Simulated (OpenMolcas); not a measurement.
**One shape, several levels: BH2O (SMILES B[O])**

Wanted: a comparison of 5 runs (UHF/STO-3G, UB3LYP/def2-TZVPPD, UM06-L/def2-TZVPPD, USVWN5/def2-TZVPPD, ROMP2/def2-TZVPPD) of BH2O. 

The calculation is run with OpenMolcas 26.06.

## 1. The structure to begin with

The species is BH2O (4 atoms), meant as a doublet with charge 0. SMILES: `B[O]`. The B1–H3 distance was set to 1.817 Å, away from the relaxed value. At this shape the atoms don't form one bonded unit as the SMILES string has it.

Bond lengths: B1–O2 1.281 Å, B1–H4 1.211 Å. Angles: O2–B1–H4 119.9°. A long bond or contact: B1–H3 1.817 Å.

## 2. The energy at UHF/STO-3G (run 1)

job.input

```
* BH2O Hartree-Fock
>>> EXPORT MOLCAS_PRINT=2
&GATEWAY
BasLib=$CurrDir
Coord
4
angstrom
B        0.524656       0.278404      -0.098451
O        1.551056      -0.052096       0.593549
H       -1.052600      -0.587700       0.151600
H        0.609656       1.167204      -0.916951
Basis=STO-3G
Group=NoSym
&SEWARD
&SCF
UHF
Spin=2
Thresholds=1e-10 1e-07 1e-07 1e-05
PrOrbitals=0
```

The basis set STO-3G is read from a file made from the Basis Set Exchange's data (not shown).

Run with:

```
export MOLCAS_MEM=1860
pymolcas job.input > job.log
```

What it wrote:

```text
--- Start Module: gateway ---
[...]
--- Stop Module: gateway /rc=_RC_ALL_IS_WELL_ ---
--- Start Module: seward ---
[...]
      Basis functions           12
--- Stop Module: seward /rc=_RC_ALL_IS_WELL_ ---
--- Start Module: scf ---
[...]
       Convergence after  20 Iterations
[...]
::    Total SCF energy                                -99.2794531996
[...]
      Total spin, S                                     0.6506294417
[...]
      Total electronic charge=   15.000000
      Total            charge=   -0.000000
[...]
      Dipole Moment (debye):
      Origin of the operator (angstrom)=    1.0386    0.0970    0.2632
                   X= -3.2091E-01               Y=  1.5299E-01               Z= -2.6383E-01           Total=  4.4271E-01
      Quadrupole Moment (debye*angstrom):
[...]
--- Stop Module: scf /rc=_RC_ALL_IS_WELL_ ---
[...]
```

Wall time 1.1 s (1 thread of AMD EPYC 9R45 (Zen 5), shared host); peak memory 0.37 GiB.

## 3. A single-point energy at UB3LYP/def2-TZVPPD (run 2)

test.input

```
* BH2O Kohn-Sham DFT
>>> EXPORT MOLCAS_PRINT=2
&GATEWAY
BasLib=$CurrDir
Coord
4
bohr
B      0.99145615     0.52610731    -0.18604543
O      2.93107104    -0.09844717     1.12164505
H     -1.98912572    -1.11059204     0.28648248
H      1.15208287     2.20569589    -1.73278626
Basis=def2-TZVPPD
Group=NoSym
&SEWARD
GridInput
Grid=UltraFine
End of Grid
&SCF
UHF
Spin=2
KSDFT=B3LYP
Thresholds=1e-10 1e-07 1e-07 1e-05
PrOrbitals=1
```

The basis set def2-TZVPPD is read from a file made from the Basis Set Exchange's data (not shown).

Run with:

```
export MOLCAS_MEM=1860
pymolcas test.input > test.log
```

What it wrote:

```text
--- Start Module: gateway ---
[...]
--- Stop Module: gateway /rc=_RC_ALL_IS_WELL_ ---
--- Start Module: seward ---
[...]
      Basis functions          111
--- Stop Module: seward /rc=_RC_ALL_IS_WELL_ ---
[...]
--- Start Module: scf ---
[...]
       Convergence after  18 Iterations
[...]
::    Total KS-DFT energy                            -101.2433367032
[...]
      Total spin, S                                     0.5167155763
[...]
      Total electronic charge=   15.000000
      Total            charge=   -0.000000
[...]
      Dipole Moment (debye):
      Origin of the operator (angstrom)=    1.0386    0.0970    0.2632
                   X= -1.6807E+00               Y=  5.2066E-01               Z= -1.1135E+00           Total=  2.0822E+00
      Quadrupole Moment (debye*angstrom):
[...]
--- Stop Module: scf /rc=_RC_ALL_IS_WELL_ ---
[...]
```

Run time: 27 s. Hardware: 1 thread of AMD EPYC 9R45 (Zen 5), shared host; peak memory 0.66 GiB.

Runs 3 to 4 aren't shown in full; the table further down has their settings and results.

## 4. A single-point energy at ROMP2/def2-TZVPPD (run 5)

run.inp

```
>>> EXPORT MOLCAS_PRINT=2

&GATEWAY
 BasLib
 $CurrDir
 Coord
 4
 angstrom
 B        0.524656       0.278404      -0.098451
 O        1.551056      -0.052096       0.593549
 H       -1.052600      -0.587700       0.151600
 H        0.609656       1.167204      -0.916951
 Basis
 def2-TZVPPD
 Group
 NoSym

&SEWARD

&SCF
 UHF
 Spin
 2
 Thresholds
 1e-10 1e-07 1e-07 1e-05
 PrOrbitals
 1 2

&RASSCF
 FileOrb
 $Project.UnaOrb
 Spin
 2
 Nactel
 1 0 0
 Inactive
 7
 Ras2
 1
 OutOrbitals
 Canonical
 OrbListing
 NoCore

&CASPT2
 IPEA
 0.0
 Frozen
 2
```

The basis set def2-TZVPPD is read from a file made from the Basis Set Exchange's data (not shown).

Run with:

```
export MOLCAS_MEM=1860
pymolcas run.inp > run.log
```

What it wrote:

```text
--- Start Module: gateway ---
[...]
--- Stop Module: gateway /rc=_RC_ALL_IS_WELL_ ---
[...]
      Basis functions          111
[...]
       Convergence after  22 Iterations
[...]
::    Total SCF energy                               -100.6772647509
[...]
      Total spin, S                                     0.5944231206
[...]
--- Start Module: rasscf ---
[...]
      Number of active orbitals                  1
[...]
      Spin quantum number                      0.5
[...]
      Active orbitals                            1
[...]
      Number of CSFs                             1
[...]
      Number of root(s) required                 1
[...]
      Convergence after 18 iterations
[...]
      printout of CI-coefficients larger than  0.05 for root  1
      energy=    -100.660205
      conf/sym  1     Coeff  Weight
             1  u   1.00000 1.00000
      Natural orbitals and occupation numbers for root  1
      sym 1:   1.000000
      ************************************************************************************************************************
      *                                                    Final results                                                     *
[...]
::    RASSCF root number  1 Total energy:   -100.66020519
[...]
      Total electronic charge=   15.000000
      Total            charge=   -0.000000
[...]
      Dipole Moment (debye):
      Origin of the operator (angstrom)=    1.0386    0.0970    0.2632
                   X= -2.9506E-02               Y=  7.0787E-01               Z= -6.8749E-01           Total=  9.8722E-01
      Quadrupole Moment (debye*angstrom):
[...]
--- Stop Module: rasscf /rc=_RC_ALL_IS_WELL_ ---
[...]
--- Start Module: caspt2 ---
[...]
 ###    WARNING: User changed nr of frozen orbitals.                         ###
 ###############################################################################
[...]
      E2 (Variational):          -0.3192338847
      Total energy:            -100.9794390736
[...]
      Reference weight:           0.90034
[...]
::    CASPT2 Root  1     Total energy:   -100.97943907
[...]
--- Stop Module: caspt2 /rc=_RC_ALL_IS_WELL_ ---
[...]
```

It took 22 s on 1 thread of AMD EPYC 9R45 (Zen 5), shared host; peak memory 0.66 GiB.

## 5. All runs side by side

```
run               level  integration grid  frozen core orbitals  energy (Eh)  dipole moment (D)  HOMO energy (eV)  LUMO energy (eV)  wall time
  1          UHF/STO-3G                 –                     –   -99.279453               0.44             -9.95              6.20      1.1 s
  2  UB3LYP/def2-TZVPPD         UltraFine                     –  -101.243337               2.08             -8.92             -5.15       27 s
  3  UM06-L/def2-TZVPPD         UltraFine                     –  -101.220396               1.87             -7.92             -5.65       38 s
  4  USVWN5/def2-TZVPPD         UltraFine                     –  -100.399194               2.23             -7.52             -6.10       18 s
  5   ROMP2/def2-TZVPPD                 –                     2  -100.979439                  –                 –                 –       22 s
```

## 6. Outcome

| quantity | value |
| --- | --- |
| run 5: total energy | -100.97944 Eh |

**Reading.** Among the runs that give it from their own density at one geometry, the dipole moment runs from 0.44 D (UHF/STO-3G) to 2.23 D (USVWN5/def2-TZVPPD). The two ends differ in method and basis. Totals of different functionals can't be ranked against each other. In run 1 the basis is minimal, so dipoles, gaps and forces are rough. Spin contamination of the reference: run 1 ⟨S²⟩ = 1.07. All runs together took 1.8 min, the longest 38 s.
